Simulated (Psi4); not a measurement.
# [B2H7]− at HF/CBS (density fitting, extrapolation scf/cc-pv[tq]z, ints tolerance 1e-10)

Aim: a single-point energy of [B2H7]−. 

The results are computed with Psi4 1.11.

## Step 1: The molecule

[B2H7]− has 9 atoms, charge -1, and is taken as a singlet. Geometry: a GFN2-xTB relaxation, a rough one for these elements and not checked as a minimum.

Bond lengths: B1–H2 1.320 Å, H2–B3 1.317 Å, B1–H4 1.200 Å, B1–H5 1.200 Å, B1–H6 1.200 Å, B3–H7 1.200 Å, B3–H8 1.200 Å, B3–H9 1.200 Å. Some angles: B1–H2–B3 179.7°, H2–B1–H4 106.0°, H2–B1–H5 106.1°, H2–B1–H6 106.1°, H4–B1–H5 112.6°, H4–B1–H6 112.6°, H5–B1–H6 112.7°, H2–B3–H7 106.1°, H2–B3–H8 106.1°, H2–B3–H9 106.2°.

## Step 2: A single-point energy at HF/CBS (density fitting, extrapolation scf/cc-pv[tq]z, ints tolerance 1e-10)

The input, calc.in:

```
memory 1600 mb

molecule {
  -1 1
  B      0.998980     0.432440    -0.745020
  H     -0.001410     0.003060     0.001110
  B     -0.997930    -0.431900     0.744300
  H      0.693930     1.535020    -1.106020
  H      1.967190     0.430160    -0.036430
  H      1.091060    -0.342710    -1.656210
  H     -1.902880    -0.657850    -0.011110
  H     -1.250220     0.453020     1.515040
  H     -0.598710    -1.421240     1.294350
}

set {
  reference rhf
  scf_type df
  freeze_core true
  damping_percentage 40
  scf_initial_accelerator adiis
  ints_tolerance 1e-10
  maxiter 50
}

energy_value, wavefunction = energy('scf/cc-pv[tq]z', return_wfn=True)
```

Run with:

```sh
$ psi4 calc.in calc.out -n 1
```

calc.out:

```text
Psi4 1.11 release

  //>>>>>>>>>>>>>>>>>>>>>>>>>>>>>>>>>>>//
  //          CBS Computations         //
  //<<<<<<<<<<<<<<<<<<<<<<<<<<<<<<<<<<<//

    -----------------------------------------------------------------------
                               Psi4 1.11 release

    h
    h
    h

    -----------------------------------------------------------------------

    Memory:     1.5 GiB
    Threads:    1
                ecpint, einsums, f̶o̶r̶t̶e̶, gauxc, gcp, g̶d̶m̶a̶, geometric, g̶p̶u̶_̶d̶f̶c̶c̶,
                i̶n̶t̶e̶g̶r̶a̶t̶o̶r̶x̶x̶, i̶p̶i̶, libefp, m̶d̶i̶, m̶p̶2̶d̶, m̶r̶c̶c̶, ooo,
                o̶p̶e̶n̶f̶e̶r̶m̶i̶o̶n̶p̶s̶i̶4̶, pcmsolver, p̶s̶i̶4̶f̶o̶c̶k̶c̶i̶, p̶s̶i̶x̶a̶s̶,
                p̶y̶e̶i̶n̶s̶u̶m̶s̶, r̶e̶s̶p̶, s̶i̶m̶i̶n̶t̶, s̶n̶s̶m̶p̶2̶,
                v̶2̶r̶d̶m̶_̶c̶a̶s̶s̶c̶f̶

   => Loading Basis Set <=

    Name: CC-PVQZ
    Role: ORBITAL
    Keyword: BASIS

[... 113 lines left out ...]
   @DF-RHF iter   6:   -53.42024492711261   -1.33013e-02   1.65313e-05 DIIS/DAMP=40%
[... 9 lines left out ...]
   @DF-RHF iter  16:   -53.42631152307594   -6.54288e-06   7.18613e-08 DIIS/DAMP=40%
[... 37 lines left out ...]
    One-Electron Energy =                -136.0739809098278954
[... 160 lines left out ...]
   @DF-RHF iter   3:   -53.34654089476439    6.94924e-02   2.67671e-04 ADIIS/DIIS/DAMP=40%
[... 9 lines left out ...]
   @DF-RHF iter  13:   -53.42210574059376   -1.66415e-04   2.86176e-07 DIIS/DAMP=40%
[... 29 lines left out ...]
    Final Occupation by Irrep:
[... 48 lines left out ...]
                             scf / cc-pvqz                     *      -53.42630103   SCF TOTAL ENERGY
[... 2 lines left out ...]
   ==> Stages <==

  ---------------------------------------------------------------------------------------------------------
      Stage               Method / Basis                       Wt      Energy [Eh]   Scheme
  ---------------------------------------------------------------------------------------------------------
        scf                  scf / cc-pv[tq]z                   1     -53.42732961   scf_xtpl_helgaker_2
  ---------------------------------------------------------------------------------------------------------

   ==> CBS <==

  ---------------------------------------------------------------------------------------------------------
      Stage               Method / Basis                               Energy [Eh]   Scheme
  ---------------------------------------------------------------------------------------------------------
        scf                  scf / cc-pv[tq]z                         -53.42732961   scf_xtpl_helgaker_2
      total                  CBS                                      -53.42732961
  ---------------------------------------------------------------------------------------------------------

    Psi4 run time: 0:00:11.04
```

It took 12 s on 1 thread of Intel Xeon Platinum 8488C (Sapphire Rapids), shared host; peak memory 0.8 GiB.

## Step 3: Results

Level: HF/CBS (density fitting, extrapolation scf/cc-pv[tq]z, ints tolerance 1e-10).

| quantity | value |
| --- | --- |
| total energy | -53.42733 Eh |
